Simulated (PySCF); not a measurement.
**C2H4O2 (methyl formate): levels of theory compared**

We compute a comparison of 6 runs (BHLYP/6-311+G**, CAM-B3LYP/6-311+G**, M06-2X/6-311+G**, PBE/6-311+G**, TPSS/6-311+G**, revPBE/6-311+G**) of C2H4O2 (methyl formate). 

Program for the calculation: PySCF 2.14.0.

### Step 1. The structure to begin with

The species is C2H4O2 (8 atoms), meant as a singlet with charge 0. As SMILES, `COC=O`. The shape is that of a PBE0-D4/def2-TZVP optimisation. This is one conformer, not always the lowest.

Bond lengths: C1–O2 1.427 Å, O2–C3 1.330 Å, C3–O4 1.196 Å, C1–H5 1.091 Å, C1–H6 1.087 Å, C1–H7 1.091 Å, C3–H8 1.100 Å. Angles: C1–O2–C3 115.2°, O2–C3–O4 125.8°, O2–C1–H5 110.5°, O2–C1–H6 105.9°, O2–C1–H7 110.5°, O2–C3–H8 109.2°, O4–C3–H8 125.0°, H5–C1–H6 110.6°, H5–C1–H7 108.9°, H6–C1–H7 110.6°.

### Step 2. A single-point energy at BHLYP/6-311+G(d,p) (run 1)

The input, job.py:

```python
from pyscf import gto, dft

system = gto.Mole()
system.atom = '''
C      0.012500     1.014000    -0.113700
O      0.065700    -0.091700     0.787600
C      0.016500    -1.291800     0.216700
O     -0.066200    -1.504700    -0.957200
H     -0.916500     0.996100    -0.684900
H      0.062500     1.905400     0.506600
H      0.853900     0.981700    -0.806900
H      0.064000    -2.066100     0.996100
'''
system.max_memory = 1860
system.verbose = 3
system.spin = 0
system.basis = '6-311+g**'
system.build()

calc0 = dft.RKS(system, xc='bhandhlyp')
calc0.grids.level = 5
calc0.conv_tol = 1e-10
calc0.kernel()
if not calc0.converged:
    calc0 = calc0.newton().run(calc0.mo_coeff, calc0.mo_occ)

etot = calc0.e_tot
print(f'total energy: {etot:.8f} hartree')
```

The run is started by

```
$ OMP_NUM_THREADS=1 python job.py
```

Standard output:

```text
converged SCF energy = -229.006242149563
total energy: -229.00624215 hartree
```

It took 25 s on 1 thread of Arm Neoverse V1, shared host; peak memory 0.59 GiB.

### Step 3. The energy at CAM-B3LYP/6-311+G(d,p) (run 2)

The input, run.py:

```python
# COC=O
from pyscf import gto, dft

molecule = gto.M(
    atom='''
C    0.012500   1.014000  -0.113700
O    0.065700  -0.091700   0.787600
C    0.016500  -1.291800   0.216700
O   -0.066200  -1.504700  -0.957200
H   -0.916500   0.996100  -0.684900
H    0.062500   1.905400   0.506600
H    0.853900   0.981700  -0.806900
H    0.064000  -2.066100   0.996100
''',
    max_memory=1860,
    verbose=4,
    charge=0,
    basis='6-311+g**',
)

mf = dft.RKS(molecule, xc='cam-b3lyp')
mf.conv_tol = 1e-10
mf.grids.level = 5
mf.kernel()
if not mf.converged:
    mf = mf.newton().run(mf.mo_coeff, mf.mo_occ)

e_final = mf.e_tot
print('Final energy', e_final)
```

The run is started by

```
$ OMP_NUM_THREADS=1 python run.py
```

Standard output:

```text
PySCF version 2.14.0

[... 78 lines left out ...]
converged SCF energy = -229.043656301835
Final energy -229.0436563018353
```

Wall time 40 s (1 thread of Arm Neoverse V1, shared host); peak memory 0.59 GiB.

Run 3 isn't shown in full; the table further down has it.

### Step 4. The energy at PBE/6-311+G(d,p) (run 4)

The input, input.py:

```python
# COC=O
from pyscf import gto, dft

mol = gto.Mole()
mol.atom = '''
C      0.023622     1.916182    -0.214862
O      0.124155    -0.173288     1.488348
C      0.031180    -2.441148     0.409504
O     -0.125100    -2.843471    -1.808846
H     -1.731934     1.882356    -1.294273
H      0.118108     3.600684     0.957335
H      1.613637     1.855144    -1.524820
H      0.120942    -3.904363     1.882356
'''
mol.unit = 'bohr'
mol.max_memory = 1860
mol.verbose = 4
mol.spin = 0
mol.basis = '6-311+g**'
mol.charge = 0
mol.build()

mf = dft.RKS(mol, xc='pbe')
mf.conv_tol = 1e-10
mf.grids.level = 5
mf.kernel()
if not mf.converged:
    mf = mf.newton().run(mf.mo_coeff, mf.mo_occ)

energy = mf.e_tot
print('E(%s) = %.9f' % ('PBE', energy))
```

The run is started by

```
$ OMP_NUM_THREADS=1 python input.py
```

Standard output:

```text
PySCF version 2.14.0

[... 81 lines left out ...]
converged SCF energy = -228.875759734869
E(PBE) = -228.875759735
```

Wall time 24 s (1 thread of Arm Neoverse V1, shared host); peak memory 0.59 GiB.

Run 5 isn't shown in full; the table further down has it.

### Step 5. The energy at revPBE/6-311+G(d,p) (run 6)

The input, calc.py:

```python
from pyscf import gto, dft

system = gto.M(
    atom='''
C      0.012500     1.014000    -0.113700
O      0.065700    -0.091700     0.787600
C      0.016500    -1.291800     0.216700
O     -0.066200    -1.504700    -0.957200
H     -0.916500     0.996100    -0.684900
H      0.062500     1.905400     0.506600
H      0.853900     0.981700    -0.806900
H      0.064000    -2.066100     0.996100
''',
    basis='6-311+g**',
    max_memory=1860,
    verbose=3,
)

myscf = dft.RKS(system, xc='revpbe')
myscf.grids.level = 5
myscf.conv_tol = 1e-10
myscf.kernel()
if not myscf.converged:
    myscf = myscf.newton().run(myscf.mo_coeff, myscf.mo_occ)

energy = myscf.e_tot
print('E = %.10f Eh' % energy)
```

The run is started by

```
$ OMP_NUM_THREADS=1 python calc.py
```

Standard output:

```text
converged SCF energy = -229.067109280566
E = -229.0671092806 Eh
```

Run time: 24 s. Hardware: 1 thread of Arm Neoverse V1, shared host; peak memory 0.59 GiB.

### Step 6. Overview of the runs

```tsv
run	level	energy (Eh)	dipole moment (D)	HOMO energy (eV)	LUMO energy (eV)	wall time
1	BHLYP/6-311+G**	-229.006242	1.95	-10.09	0.75	25 s
2	CAM-B3LYP/6-311+G**	-229.043656	1.94	-9.94	0.90	40 s
3	M06-2X/6-311+G**	-229.038669	1.89	-10.14	0.42	59 s
4	PBE/6-311+G**	-228.875760	1.90	-6.75	-1.22	24 s
5	TPSS/6-311+G**	-229.167643	1.91	-6.83	-1.03	56 s
6	revPBE/6-311+G**	-229.067109	1.90	-6.68	-1.13	24 s
```

### Step 7. Summary of results

| quantity | value |
| --- | --- |
| run 6: total energy | -229.06711 Eh |
| run 6: dipole moment | 1.90 D |
| run 6: HOMO energy | -6.68 eV |
| run 6: LUMO energy | -1.13 eV |
| run 6: HOMO–LUMO gap | 5.55 eV |

In words: The dipole moment (its size) runs from 1.89 D (M06-2X/6-311+G**) to 1.95 D (BHLYP/6-311+G**). The HOMO–LUMO gap runs from 5.53 eV (PBE/6-311+G**) to 10.85 eV (BHLYP/6-311+G**). Totals of different functionals can't be ranked against each other. All runs together took 3.8 min, the longest 59 s.
